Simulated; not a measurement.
Job for the program: R-B3LYP/def2-TZVPP on CH5N (SMILES CN), a point of a torsion scan.

Input:
```yaml
crystal:
  periodic: [false, false, false]
  atoms:
    - {symbol: C, position_ang: [-0.57262649, 0.05718943, -0.02570663]}
    - {symbol: N, position_ang: [0.87578727, -0.04252808, -0.06672380]}
    - {symbol: H, position_ang: [-1.09511561, -0.62092711, -0.71615534]}
    - {symbol: H, position_ang: [-0.85742725, 1.08041359, -0.26773926]}
    - {symbol: H, position_ang: [-0.90656768, -0.16200383, 0.98800116]}
    - {symbol: H, position_ang: [1.21643889, 0.17507736, -0.99743259]}
    - {symbol: H, position_ang: [1.16888585, -0.98862375, 0.15396192]}
basis:
  gaussian:
    orbitals: def2-TZVPP
hamiltonian:
  xc: {name: B3LYP}
scf: {lower_state_search: off}
```

Task: Give the final energy of this run.

Result: -95.9041 hartree.
